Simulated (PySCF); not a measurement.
H₃N, charge -1, doublet, at the geometry of the source list (a state made from the parent by changing its charge; the spin is typed, not shown lowest) (in this run its highest filled SCF level lies above zero, so its values depend strongly on the basis, on diffuse functions most of all); CCSD/6-31G run with PySCF.

Here is a job for PySCF.
```python
from pyscf import gto, scf, cc

mol = gto.Mole()
mol.atom = '''
N 
H  1 1.012867
H  1 1.012859 2 107.585716
H  1 1.012870 3 107.582142 2 115.648352
'''
mol.basis = '6-31g'
mol.charge = -1
mol.spin = 1
mol.verbose = 5
mol.build()

mf = scf.UHF(mol)
mf.kernel()

mycc = cc.CCSD(mf)
mycc.kernel()
print('E(CCSD) = %.10f' % mycc.e_tot)
mf.analyze()
```

Problem. What does PySCF print? Leave out banner, timings and long lists.

Solution. 
```
PySCF version 2.14.0

[INPUT] verbose = 5
[INPUT] max_memory = 4000
[INPUT] num. atoms = 4
[INPUT] num. electrons = 11
[INPUT] charge = -1
[INPUT] spin (= nelec alpha-beta = 2S) = 1
[INPUT] symmetry False subgroup None
[INPUT] Mole.unit = angstrom
[INPUT] Symbol           X                Y                Z      unit          X                Y                Z       unit  Magmom
[...]
[INPUT] ---------------- BASIS SET ----------------
[INPUT] l, kappa, [nprim/nctr], expnt,             c_1 c_2 ...
[INPUT] H
[...]
                                2.8253937         0.23472695
                                0.6401217         0.81375733
[...]
[INPUT] N
[...]
                                627.4579          0.013995
                                142.9021          0.068587
                                40.23433          0.232241
                                12.82021          0.46907
                                4.390437          0.360455
[...]
                                2.71628           -0.169118
                                0.772218          1.145852
[...]
                                2.71628           0.323907
                                0.772218          0.740895
[...]
nuclear repulsion = 11.9428263799426
number of shells = 11
number of NR pGTOs = 34
number of NR cGTOs = 15
basis = 6-31g
ecp = {}

******** <class 'pyscf.scf.uhf.UHF'> ********
method = UHF
initial guess = minao
damping factor = 0
level_shift factor = 0
DIIS = <class 'pyscf.scf.diis.CDIIS'>
diis_start_cycle = 1
diis_space = 8
diis_damp = 0
SCF conv_tol = 1e-09
SCF conv_tol_grad = None
SCF max_cycles = 50
direct_scf = True
direct_scf_tol = 1e-13
number electrons alpha = 6  beta = 5
Set gradient conv threshold to 3.16228e-05
E1 = -98.71942533368963  E2 = 30.753732619017793  Ecoul = 38.264719272319  Exc = -7.510986653301206
init E= -56.0228663347292
cond(S) = 97.95019387359598

  alpha mo_energy =
[-15.64279823  -1.40651824  -0.57957034  -0.57955517  -0.31990462
   0.1484545    0.25965237   0.259657     0.89086184   0.8910636
   0.89107829   1.15138104   1.15139126   1.16358097   1.45190097]
  beta  mo_energy =
[-15.64279823  -1.40651824  -0.57957034  -0.57955517  -0.31990462
   0.1484545    0.25965237   0.259657     0.89086184   0.8910636
   0.89107829   1.15138104   1.15139126   1.16358097   1.45190097]
multiplicity <S^2> = 0.75  2S+1 = 2
E1 = -103.23195421687021  E2 = 35.361516592299246  Ecoul = 43.32314482440595  Exc = -7.961628232106705
[...]
converged SCF energy = -55.9545804566448  <S^2> = 0.75726447  2S+1 = 2.0072513
E(UCCSD) = -56.09230328386258  E_corr = -0.1377228272177806
E(CCSD) = -56.0923032839
Total Energy =                         -55.954580456644806
[...]
0 N 1s          -0.00035   0.00000   0.00000   0.00098   0.00263
0 N 2s           0.00481  -0.00004  -0.00017  -0.37304  -0.05580
0 N 3s           0.19068   0.00000   0.00004   0.08715   0.95777
0 N 2px          0.05307  -0.23559  -0.28091  -0.07121  -0.00444
0 N 2py         -0.11522  -0.23825   0.04204   0.15495   0.00963
0 N 2pz          0.07250  -0.20626   0.27228  -0.09759  -0.00606
0 N 3px         -0.35183   0.31275   0.37285   0.00188   0.06252
0 N 3py          0.76388   0.31632  -0.05572  -0.00450  -0.13576
0 N 3pz         -0.48057   0.27381  -0.36151   0.00299   0.08540
1 H 1s          -0.02589   0.23565   0.28102   0.22255   0.06896
1 H 2s          -0.02598  -0.31953  -0.38110  -0.47089   0.10878
2 H 1s          -0.02589   0.12549  -0.34442   0.22286   0.06896
2 H 2s          -0.02597  -0.17016   0.46690  -0.47130   0.10878
3 H 1s          -0.02588  -0.36107   0.06371   0.22272   0.06895
3 H 2s          -0.02600   0.48954  -0.08646  -0.47112   0.10879

To work with the spin densities directly, `use mulliken_meta_spin()` only printing them here.

 ** Mulliken spin pop alpha/beta on meta-lowdin orthogonal AOs **
 ** Mulliken Spin Density (per AO)  **
spin_pop of  0 N 1s        0.00000
spin_pop of  0 N 2s        0.19805
spin_pop of  0 N 3s        0.03353
spin_pop of  0 N 2px      -0.02810
spin_pop of  0 N 2py       0.02423
spin_pop of  0 N 2pz      -0.01590
spin_pop of  0 N 3px       0.00115
spin_pop of  0 N 3py       0.00470
spin_pop of  0 N 3pz       0.00198
spin_pop of  1 H 1s        0.17744
spin_pop of  1 H 2s        0.08268
spin_pop of  2 H 1s        0.17743
spin_pop of  2 H 2s        0.08267
spin_pop of  3 H 1s        0.17744
spin_pop of  3 H 2s        0.08268
 ** Mulliken Spin Density (per atom)  **
spin density of  0 N =      0.21965
spin density of  1 H =      0.26012
spin density of  2 H =      0.26011
spin density of  3 H =      0.26012
 ** Mulliken pop alpha/beta on meta-lowdin orthogonal AOs **
 ** Mulliken pop       alpha | beta **
[...]
In total             6.00000 | 5.00000
 ** Mulliken atomic charges   ( Nelec_alpha | Nelec_beta ) **
charge of  0N =     -0.81162  (     4.01563      3.79598 )
charge of  1H =     -0.06280  (     0.66146      0.40134 )
charge of  2H =     -0.06279  (     0.66145      0.40134 )
charge of  3H =     -0.06280  (     0.66146      0.40134 )

WARN: System has nonzero charge -1; the dipole moment is origin-dependent.
Location of origin: [0. 0. 0.]

Dipole moment(X, Y, Z, Debye): -0.02471,  0.05373, -0.03365
```
